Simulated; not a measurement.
C4H5F can be A, `CC1(F)C=C1`, or B, `C=C=C(C)F`.

Program: an electronic-structure code. Geometries: PBE0-D4/def2-TZVP. ΔE: electronic, gas phase. CCSD(T)/CBS adds triple-zeta CCSD(T) − MP2 to the extrapolated MP2 energy (def2 sets, frozen cores). Functionals use def2-TZVPP. B3LYP here is the variant with VWN-RPA as its local correlation; programs differ in this.

Problem. Which isomer does CCSD(T)/CBS put lower? Give the gap. (Best estimate.)

Solution. Computed: B, by 46.5 kJ/mol.

Problem. Give E(B) − E(A) in kJ/mol with CCSD/def2-TZVPP, B3LYP, ωB97M-V, CCSD(T)/def2-SVP, MP2/def2-TZVPP, HF/def2-TZVPP, PBE-D4. (Estimate.)

Solution. Computed: CCSD/def2-TZVPP -49.9, B3LYP -65.5, ωB97M-V -45.4, CCSD(T)/def2-SVP -45.4, MP2/def2-TZVPP -35.9, HF/def2-TZVPP -57.0, PBE-D4 -52.3. None reverses the order clearly.

Problem. Does the order hold for the free energy at 298.15 K (harmonic terms from PBE0-D4)? (An estimate is asked.)

Solution. The calculation gave: Yes: G(B) − G(A) = -48.6 kJ/mol.

Largest T1 diagnostic: 0.012.

Leaving LDA and LC-ωPBE aside and taking each functional with its dispersion term where it has one, the values, not all of them listed here, spread over 38.1 kJ/mol, from BLYP-D4 to PBE-QIDH. LDA lies +11.1 kJ/mol from PBE without D4. From BLYP to BHLYP (50 % exact exchange), in def2-TZVPP and without D4, E(B) − E(A) moves by +19.1 kJ/mol.

Wall-clock times of runs on species here (10 atoms): BLYP-D4/def2-TZVPP single point (2 runs), 2.6 to 2.9 s each; PBE0-D4/def2-TZVPP single point (2 runs), 3.4 to 4 s each; wB97M-V/def2-TZVPP single point (2 runs), 15 to 17 s each; PBE0-D4/def2-TZVP vibrational analysis (2 runs), 2.9 to 3.4 min each. They ran on 2 threads of Arm Neoverse V1. The hosts were shared with other jobs. The program was a development build.
